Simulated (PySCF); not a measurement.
Isomers of C5H11P.

All values: PBE0/pcSseg-1 (PySCF) at PBE0-D3(BJ)/def2-SVP geometries, gas phase, one conformer each.

Problem. Rank by LUMO energy, highest first.
A. `[CH2:1]=[CH:2][CH2:3][PH:4][CH2:5][CH3:6]` with C1–C2–C3–P4 -112°, C2–C3–P4–C5 171°, C3–P4–C5–C6 -169°
B. `[CH3:1][CH2:2][P:3]1[CH2:4][CH2:5][CH2:6]1` with C1–C2–P3–C4 161°, C2–P3–C4–C5 -84°, P3–C4–C5–C6 -17°, C4–C5–C6–P3 17°, C2–P3–C6–C5 83°
C. `[CH3:1][CH2:2][PH:3][CH:4]1[CH2:5][CH2:6]1` with C1–C2–P3–C4 168°, C2–P3–C4–C5 -64°

Solution. C (0.89 eV), B (0.69 eV), A (0.17 eV).

Problem. Rank by HOMO–LUMO gap, lowest first.
A. `[CH2:1]=[CH:2][CH2:3][PH:4][CH2:5][CH3:6]` with C1–C2–C3–P4 -112°, C2–C3–P4–C5 171°, C3–P4–C5–C6 -169°
B. `[CH3:1][CH2:2][CH2:3][P:4]1[CH2:5][CH2:6]1` with C1–C2–C3–P4 -67°, C2–C3–P4–C5 151°
C. `[CH3:1][CH2:2][PH:3][CH:4]1[CH2:5][CH2:6]1` with C1–C2–P3–C4 168°, C2–P3–C4–C5 -64°

Solution. A (6.92 eV), C (7.48 eV), B (7.75 eV).

Problem. Rank by HOMO energy, highest first.
A. `[CH2:1]=[CH:2][CH2:3][PH:4][CH2:5][CH3:6]` with C1–C2–C3–P4 -112°, C2–C3–P4–C5 171°, C3–P4–C5–C6 -169°
B. `[CH3:1][CH2:2][PH:3][CH:4]1[CH2:5][CH2:6]1` with C1–C2–P3–C4 168°, C2–P3–C4–C5 -64°
C. `[CH3:1][CH2:2][CH2:3][P:4]1[CH2:5][CH2:6]1` with C1–C2–C3–P4 -67°, C2–C3–P4–C5 151°
D. `[CH3:1][CH2:2][P:3]1[CH2:4][CH2:5][CH2:6]1` with C1–C2–P3–C4 161°, C2–P3–C4–C5 -84°, P3–C4–C5–C6 -17°, C4–C5–C6–P3 17°, C2–P3–C6–C5 83°

Solution. D (-6.30 eV), B (-6.59 eV), A (-6.75 eV), C (-7.02 eV).

All values together:

```tsv
SMILES	μ (D)	HOMO (eV)	LUMO (eV)	lowest IAO charge (e)	highest IAO charge (e)	lowest Hirshfeld charge (e)	highest Hirshfeld charge (e)
CCP1CCC1	1.37	-6.30	0.69	-0.434 (C)	+0.447 (P)	-0.118 (C)	+0.133 (P)
C=CCPCC	1.35	-6.75	0.17	-0.428 (C)	+0.330 (P)	-0.116 (C)	+0.105 (P)
CCCP1CC1	1.28	-7.02	0.73	-0.425 (C)	+0.378 (P)	-0.123 (C)	+0.108 (P)
CCPC1CC1	1.40	-6.59	0.89	-0.423 (C)	+0.347 (P)	-0.117 (C)	+0.105 (P)
```

Conformers: `[CH3:1][CH2:2][P:3]1[CH2:4][CH2:5][CH2:6]1` with C1–C2–P3–C4 161°, C2–P3–C4–C5 -84°, P3–C4–C5–C6 -17°, C4–C5–C6–P3 17°, C2–P3–C6–C5 83°; `[CH2:1]=[CH:2][CH2:3][PH:4][CH2:5][CH3:6]` with C1–C2–C3–P4 -112°, C2–C3–P4–C5 171°, C3–P4–C5–C6 -169°; `[CH3:1][CH2:2][CH2:3][P:4]1[CH2:5][CH2:6]1` with C1–C2–C3–P4 -67°, C2–C3–P4–C5 151°; `[CH3:1][CH2:2][PH:3][CH:4]1[CH2:5][CH2:6]1` with C1–C2–P3–C4 168°, C2–P3–C4–C5 -64°.

Timing: 4 timed runs behind this (PBE0/pcSseg-1 NMR shielding; inputs of 17 atoms) needed 13 to 24 s of wall time each, on one thread of various AMD EPYC, Arm Neoverse and Intel Xeon processors. The hosts were shared with other jobs, which can slow a run.
